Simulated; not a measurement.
# Iron, bcc: HSE06 at the PBE geometry

Aim: see what exact exchange does to the levels, and what it costs. Spin polarisation is left out, though the real metal is magnetic, so these are not its levels. The cell comes from an earlier PBE relaxation. Exact exchange is dear, so the k-mesh is coarse, and PBE is run on the same mesh for comparison.

Computed with an electronic-structure code (DFT, plane waves (420 eV) with PBE-made PAW files, scalar-relativistic; functionals as named at each step, unless a step says otherwise).

## (1) The starting structure

Symmetry: Im-3m, No. 229, cubic system. Conventional cell: a = 2.762 Å, b = 2.762 Å, c = 2.762 Å, α = 90.00°, β = 90.00°, γ = 90.00°. Fe (site symmetry m-3m) has 8 Fe at 2.39 Å as nearest neighbours.

Structure file:

```cif
data_structure
_symmetry_space_group_name_H-M 'P 1'
_symmetry_Int_Tables_number 1
_cell_length_a 2.3916
_cell_length_b 2.3916
_cell_length_c 2.3916
_cell_angle_alpha 109.471
_cell_angle_beta 109.471
_cell_angle_gamma 109.471
_cell_volume 10.53
loop_
_atom_site_label
_atom_site_type_symbol
_atom_site_fract_x
_atom_site_fract_y
_atom_site_fract_z
_atom_site_occupancy
Fe1 Fe 0.00000 0.00000 0.00000 1
```

## (2) PBE, coarse mesh

The run with PBE.

File input.yaml:

```yaml
crystal:
  lattice:
    - [-1.3807997156, 1.3807997156, 1.3807997156]
    - [1.3807997156, -1.3807997156, 1.3807997156]
    - [1.3807997156, 1.3807997156, -1.3807997156]
  atoms:
    - { symbol: Fe, position: [0.0, 0.0, 0.0] }
hamiltonian:
  xc: pbe
  pseudopotentials:
    kind: paw
    paw:
      Fe: "pseudopotentials/Fe.paw"
basis:
  ecutwfc: 420
  fft_grid_basis: typed
kpoints:
  mp_grid: { grid: [8, 8, 8], shift: [0, 0, 0] }
magnetization:
  spin_polarized: false
scf:
  occupations: { method: fermi_dirac, width: 0.1 }
```

Standard output (excerpt; [...] marks lines left out):

```text
Warning: RAYON_NUM_THREADS=4 ignored (pool sized by the plan → 4); use --threads N
[...]
Pseudopotentials: kind: paw
Pseudopotential: Fe, paw, valence charge 16, recommended cutoff 420 eV (normal), <dir>
Functional definition: PBE
[...]
Crystal: 1 atoms, lattice volume = 10.531 Å³
Basis set: ecut = 420 eV, 201 PW (Γ)
Bands: 12, of which v1, the nominal top of the filled ones, is band 8 counted from 1 (7 counted from 0)
Symmetry: 48 space group operations
Space group: Im-3m (ITA 229), of the structure as read, at distance tolerance 2.2e-5 Å
k-points: 29 of 512
[...]
SCF iter   1: F=—  HF=-4480.073432 eV  |F-HF|=—  |Δ(HF+E_count)|=         —  Δρ=2.98e-3  dr2=2.15e-4  ethr=1.77e-3  ⟨swp⟩=4.8  Hψ=1811  notcnv=0
[...]
SCF iter   6: F=-4480.073459 eV  HF=-4480.073459 eV  |F-HF|=3.64e-12  |Δ(HF+E_count)|=  1.27e-11  Δρ=2.39e-7  dr2=9.98e-13  ethr=7.59e-12  ⟨swp⟩=1.1  Hψ=1036  notcnv=0
[...]
SCF converged after 6 iterations
Free energy (F): -4480.073459 eV
[...]
E sigma→0 (E₀):  -4480.022764 eV
Entropy (-TS):   -0.101390 eV (-101.390 meV/atom)
Fermi energy:    20.467416 eV
[...]
```

Wall time 0.27 s (4 threads of an Arm CPU, shared host); peak memory 0.24 GiB.

## (3) HSE06 on the coarse mesh

The run with HSE06.

input.yaml, as its differences from that of step 2:

```diff
@@ -8,3 +8,3 @@
 hamiltonian:
-  xc: pbe
+  xc: hse06
   pseudopotentials:
```

Standard output (excerpt; [...] marks lines left out):

```text
Warning: RAYON_NUM_THREADS=4 ignored (pool sized by the plan → 4); use --threads N
[...]
[... 2 set-up lines as earlier in the session ...]
Functional definition: HSE06
[...]
Crystal: 1 atoms, lattice volume = 10.531 Å³
Basis set: ecut = 420 eV, 201 PW (Γ)
Bands: 12, of which v1, the nominal top of the filled ones, is band 8 counted from 1 (7 counted from 0)
[... 2 set-up lines as earlier in the session ...]
k-points: 29 of 512
[...]
SCF iter   1: F=—  HF=-4480.074012 eV  |F-HF|=—  |Δ(HF+E_count)|=         —  Δρ=2.88e-3  dr2=1.37e-4  ethr=1.77e-3  ⟨swp⟩=6.5  Hψ=1521  notcnv=0
[...]
Frozen-core exchange: fock
[...]
SCF 2 stopped early in 9 iterations: F = -4476.734432 eV  dr2 = 3.00e-5
hybrid outer 1: dexx = +1.102e-1 eV, tail = 4.23e-4 eV
[...]
Frozen-core exchange: fock
[...]
hybrid outer 2: dexx = +1.278e-4 eV, tail = 8.02e-7 eV, Δε = 4.67e-2 eV (about 3.75e-3 eV left of the loop's levels)
hybrid SCF converged: 2 outer / 15 inner (+6 warm-up), last move |dexx| = 1.28e-4 eV, tail = 8.02e-7 eV
Stability not checked: this state was not tested for a lower state beside it, because the functional holds exact exchange (a hybrid, or Hartree-Fock), whose exchange loop this test does not read (fock_operator; see scf.lower_state_search)
Free energy (F): -4476.735318 eV
Frozen-core exchange: fock
[...]
E sigma→0 (E₀):  -4476.710765 eV
Entropy (-TS):   -0.049106 eV (-49.106 meV/atom)
Fermi energy:    20.111252 eV
[...]
--- Band table (eV; the first three rows and the last of 29) ---
  k-point 0: bands = ["-72.8687", "-36.8708", "-36.8708", "-36.8708", "10.0386", "17.2327", "17.2327", "17.2327", "20.4159", "20.4159", "46.2461"]
[...]
  guard bands above this table: 1 of the run's 12 bands, where the rule asks 2: the bands that hold charge and the lowest empty level above them stay in the table. The solve was not asked for them (output.publish_guard_bands: true or output.eigenvalues: true publishes all)
```

Wall time 2.9 s (4 threads of an Arm CPU, shared host); peak memory 0.63 GiB.

## (4) The functionals compared

| functional | gap on the mesh | Fermi energy (eV) | SCF cycles | exchange loops | CPU time |
| --- | --- | --- | --- | --- | --- |
| PBE | none (levels filled in part) | 20.467 | 6 | - | 0.42 s |
| HSE06 | none (levels filled in part) | 20.111 | 21 | 2 | 7.6 s |

## (5) Results

| quantity | value |
| --- | --- |
| PBE: gap | none (levels filled in part) |
| HSE06: gap | none (levels filled in part) |
| HSE06: SCF cycles, exchange loops | 21, 2 |
| HSE06: CPU time over that of PBE | 18 |

Neither PBE nor HSE06 shows a clean gap on this mesh. The hybrid took 18 times as much CPU time as PBE on the same settings. HSE06 needed 2 outer loops of the exchange operator. The cell taken over is 11 % smaller than the measured one (11.78 Å³/atom, COD), which weighs on all values here. Absolute energies differ from functional to functional, by eV per atom at times, and say nothing by themselves.
